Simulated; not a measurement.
Input file:

```yaml
crystal:
  periodic: [false, false, false]
  atoms:
    - {symbol: C, position_ang: [0.000000, 0.466130, 1.472142]}
    - {symbol: Ge, position_ang: [0.000000, 0.039185, -0.485751]}
    - {symbol: C, position_ang: [0.000000, -0.814451, 1.287438]}
    - {symbol: H, position_ang: [0.000000, 1.326673, 2.123629]}
basis:
  gaussian: {orbitals: cc-pVDZ}
total_charge: 1
magnetization: {spin_polarized: true, initial_magnetization: 2}
correlation: {method: mp2, electrons: outside_noble_gas}
output: {forces: true}
```

```sh
$ dft run in.yaml --threads 1 --pin off --events-out ev --progress --plain --max-ram 2393MiB
```

Output:

```
638 factors; integrals over basis functions are off by at most 1.2e-3 eV
mean field evaluation 1: about -58530.0866 eV, gradient 3.0e1 eV
mean field evaluation 2: about -58530.2191 eV, gradient 3.0e1 eV
mean field evaluation 4: about -58536.7782 eV, gradient 2.9e0 eV
mean field evaluation 8: about -58536.9640 eV, gradient 5.9e-1 eV
mean field evaluation 16: about -58537.0083 eV, gradient 4.9e-6 eV
mean field evaluation 32: about -58536.7016 eV, gradient 3.2e0 eV
mean field evaluation 64: about -58537.0083 eV, gradient 2.7e-6 eV
mean field evaluation 96: about -58536.9413 eV, gradient 8.4e-1 eV
mean field evaluation 128: about -58530.7028 eV, gradient 2.1e1 eV
mean field evaluation 160: about -58536.5893 eV, gradient 4.9e0 eV
mean field -58537.01622120 eV, -2151.1956683145 hartree, gradient 3.2e-6 eV, S^2 2.179161; 12 other end points of the search recorded, 0 dependent functions left out
16 core orbitals not correlated: weight in the atoms' cores, before any rotation towards them, 0.998 or more for the frozen orbitals, at most 0.002 for the correlated occupied ones
reference -58537.01622120 eV, -2151.1956683145 hartree; 7, 5 occupied and 37, 39 virtual orbitals, 638 factors
second order -7.20197149 eV of doubles, -0.00000000 eV of singles
the calculation of the forces begins
Total energy: -58544.21819269 eV, -2151.4603358852 hartree
Atom 0 at     0.000000     0.466130     1.472142 Å, force    -0.000000     2.003610    -1.580907 eV/Å
Atom 1 at     0.000000     0.039185    -0.485751 Å, force     0.000000    -0.602483     1.394345 eV/Å
Atom 2 at     0.000000    -0.814451     1.287438 Å, force     0.000000    -1.442375    -0.890956 eV/Å
Atom 3 at     0.000000     1.326673     2.123629 Å, force     0.000000     0.041248     1.077518 eV/Å
Dipole moment:    -0.000000     0.410725    -0.086119 e Å
```

Forces (eV/Å):
```
C    0.000  2.004 -1.581
Ge   0.000 -0.602  1.394
C    0.000 -1.442 -0.891
H    0.000  0.041  1.078
```

Ran on 1 thread of Arm Neoverse V2, shared host: 7.5 s wall, 0.2 GiB peak host memory.
